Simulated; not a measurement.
Input file:

```yaml
crystal:
  periodic: [false, false, false]
  atoms:
    - {symbol: B, position_ang: [0.000000, 0.000000, 0.000000]}
    - {symbol: N, position_ang: [0.000000, 0.000000, 2.001000]}
basis:
  gaussian: {orbitals: 6-31G}
correlation: {method: sc_nevpt2, electrons: outside_noble_gas, active_space: {window: {electrons: 2, orbitals: 2}, states: [{multiplicity: 2, weights: [-1, 1]}]}}
```

```sh
$ dft run in.yaml --threads 1 --pin off --events-out ev --progress --plain --max-ram 2393MiB
```

Q: One thing in this input was set wrong on purpose, beside settings that are merely unusual. What is the gravest fault, and what does the program do?

A: Impossible set of states or weights. How the run ends: refused.
```
Error: set 0 asks for 2 states and needs as many positive weights; it has [-1.0, 1.0]
```

Timing: the run behind this (2 atoms in its input) lasted 0.03 s of wall time on one thread of Arm Neoverse V2. The host was shared, so the time is rough. The program was a development build.
